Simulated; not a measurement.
C₄H₆, singlet in 6-31G: errors against RCCSDT(Q)

Geometry: MP2(full)/6-31G*, from the G2/97 set.

```csv
atom,x (Å),y (Å),z (Å)
C,0.0000,1.1313,0.3107
C,0.0000,-1.1313,0.3107
C,0.7480,0.0000,-0.3115
C,-0.7480,0.0000,-0.3115
H,0.0000,1.2370,1.3979
H,0.0000,2.0774,-0.2274
H,0.0000,-1.2370,1.3979
H,0.0000,-2.0774,-0.2274
H,1.4144,0.0000,-1.1613
H,-1.4144,0.0000,-1.1613
```

Basis 6-31G. Only valence electrons are correlated (noble-gas cores frozen), which leaves 22 electrons in 44 orbitals. R marks a restricted (for open shells ROHF) determinant. Active spaces: frontier = (8e, 8o) about the gap.

Full CI isn't at hand for all of this; RCCSDT(Q) serves as the reference, and is uncertain by about the last step of the cluster series.

The UHF ⟨S²⟩ is 0.000, the T1 diagnostic (RCCSD) is 0.0064 and the largest doubles amplitude (RCCSD) is 0.073.

```
                    level  E − E(RCCSDT(Q)) (kJ/mol)  share of correlation (%)    wall time
                      RHF                     1073.7                      0.00            –
                     RMP2                      133.5                     87.56            –
                     CISD                      160.0                     85.09        3.7 s
                    RCCSD                       33.2                     96.91            –
                 RCCSD(T)                        3.8                     99.65       0.94 s
                  BCCD(T)                        3.8                     99.64        1.2 s
                   RCCSDT                        2.4                     99.77            –
  CASSCF (frontier space)                      830.9                     22.62            –
  NEVPT2 (frontier space)                      138.7                     87.09        9.5 s
  MRCISD (frontier space)                      101.4                     90.56            –
MRCISD+Q (frontier space)                       18.6                     98.27  14 s (H100)
```

The correlation energy at RCCSDT(Q), counted from RHF, is -11.128 eV. That run took 9.5 s on 2 threads of AMD EPYC 7R13 with a shared H100 80 GB, shared host.

Times hold each run's SCF and search for its determinant on a shared host, so for small cases they say little of a method's own cost; rows without a card ran on 1 thread of AMD EPYC 7R13.

Atomization energy (electronic, same basis, no zero-point term; atoms at the same level, unrestricted beside the R rows where the molecule is a closed shell, with restricted open-shell steps beyond CCSDT(Q)) at RCCSDT(Q): 3536.1 kJ/mol. Errors of other levels:

| level | error (kJ/mol) |
| --- | --- |
| RHF | -680.4 |
| RMP2 | 14.2 |
| CISD | -153.3 |
| RCCSD | -28.2 |
| RCCSD(T) | -2.2 |
| BCCD(T) | -2.1 |
| RCCSDT | -2.4 |

This basis is far from its limit, so the value isn't to be set against a measured one. Truncated CI isn't size-consistent, which counts against it in atomization.
